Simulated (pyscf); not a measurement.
Routes from `[OH][SiH2][AsH2]`

Candidate steps break at most two bonds and form at most two. Each was searched with GFN2-xTB (tblite) first. Single points on ωB97X-D3(BJ)/def2-SVP structures (PySCF, gas phase). MP2 and CC: frozen core, UHF for open shells. ΔMP2 is the change of the MP2 total energy from the triple- to the quadruple-zeta basis. Energies: CCSD(T)/def2-TZVPP + ΔMP2(QZVPP), kcal/mol, from the reactant's lowest minimum found, singlet surface.

```json
[
 {"products": "HO–AsH₂ + SiH₂ [singlet]", "type": "1,1-elimination", "ΔE‡": "76.1", "ΔE": "+91.1", "ΔG‡ 298 K": "–", "ΔG‡ 900 K": "–", "ν‡ (cm⁻¹)": "332i"},
 {"products": ":HSi–AsH₂ [singlet] + H₂O", "type": "1,1-elimination", "ΔE‡": "78.7", "ΔE": "+67.3", "ΔG‡ 298 K": "76.5", "ΔG‡ 900 K": "77.0", "ν‡ (cm⁻¹)": "1596i"},
 {"products": "H₃Si–O–AsH₂", "type": "concerted two-bond exchange", "ΔE‡": "108.8", "ΔE": "+12.1", "ΔG‡ 298 K": "104.9", "ΔG‡ 900 K": "106.9", "ν‡ (cm⁻¹)": "1550i"}
]
```

A dash marks a saddle under its separated products, whose escape then sets the rate. Row 1: On the product side the descent ends in an adduct with a O–Si contact, 22.4 kcal/mol under the separated species and 2.7 kcal/mol under the saddle at ωB97X-D3(BJ)/def2-TZVP. Row 2: On the product side the descent ends in an adduct with a O–Si contact, 17.1 kcal/mol under the separated species and 25.7 kcal/mol under the saddle at ωB97X-D3(BJ)/def2-TZVP. 

Plain bond fissions and candidates not yet searched are not listed, and one of them may be faster. Each barrier is that of the saddle found; lower ones may exist. A restricted solution here is unstable towards spin polarisation, so biradical character is likely and single-reference numbers are less safe. The CCSD(T) − MP2 part came from the unnamed code, without density fitting, on the same reference. The frozen core leaves the outer d or s,p core shells of the metals and heavy elements correlated in the MP2 and CC values, and def2-TZVPP describes them poorly, which can shift differences by a few kcal/mol. Elements up to Kr have no core potential and no relativistic terms here.
